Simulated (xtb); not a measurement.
C₂H₃, charge +1, singlet, geometry from GFN2-xTB of the parent state (a state made from the parent by changing its charge).

xtb was given this input:
```
$ xtb mol.xyz --gfn 1 --chrg 1 --uhf 0 --json

# file mol.xyz
5

C      0.05254389    -0.57433481    -0.01733787
C      0.03699099     0.71273635     0.02197531
H     -0.84387122    -1.20149708    -0.04055811
H      0.97465882    -1.13961553    -0.03048968
H     -0.66799688     1.51070337     0.04322315
```

Estimate the partial charges in atom order that GFN1-xTB in xtb 6.7.1 returns for this input.

C1 0.04, C2 0.29, H3 0.26, H4 0.22, H5 0.20

Predict the total energy from GFN1-xTB.

-5.179274 Ha

Estimate the HOMO-LUMO gap that GFN1-xTB returns for this input.

2.55 eV
